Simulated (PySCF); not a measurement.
Ionisation energies (eV) were calculated with PySCF 2.14 by MP2 (valence), PBE, LDA, in another order, as differences of total energies without spin-orbit coupling. The measured values are between term centres (NIST).

```json
{"species": "P (cc-pV(T+d)Z, non-relativistic)", "measured": "10.526", "A": "10.581", "B": "10.485", "C": "10.482"}
{"species": "Ar (cc-pV(T+d)Z, non-relativistic)", "measured": "15.819", "A": "15.995", "B": "15.699", "C": "15.683"}
{"species": "Mn⁺ (cc-pVTZ-DK, spin-free X2C)", "measured": "15.640", "A": "16.543", "B": "16.303", "C": "15.296"}
{"species": "Cu (cc-pVTZ-DK, spin-free X2C)", "measured": "7.726", "A": "8.560", "B": "8.315", "C": "7.475"}
{"species": "Kr (cc-pVTZ-DK, spin-free X2C)", "measured": "14.222", "A": "14.334", "B": "14.026", "C": "13.978"}
{"species": "Yb (cc-pVTZ-X2C, spin-free X2C)", "measured": "6.254", "A": "6.540", "B": "6.332", "C": "6.226"}
{"species": "Pb⁺ (cc-pVTZ-PP with ECP60MDF, ECP)", "measured": "13.869", "A": "13.904", "B": "13.694", "C": "13.367"}
{"species": "Am (cc-pVTZ-X2C, spin-free X2C)", "measured": "5.974", "A": "6.084", "B": "5.795", "C": "5.893"}
```

Task: Which column is which method?

Result: A is LDA (mean error 0.31 eV); B is PBE (mean error 0.08 eV); C is MP2 (valence) (mean error -0.20 eV). LDA overbinds the outer electron and comes out highest. PBE, with gradient corrections, lies close to experiment on average, with errors of both signs. Valence MP2 in a finite basis recovers only part of the missing correlation, so it stays below experiment on average.
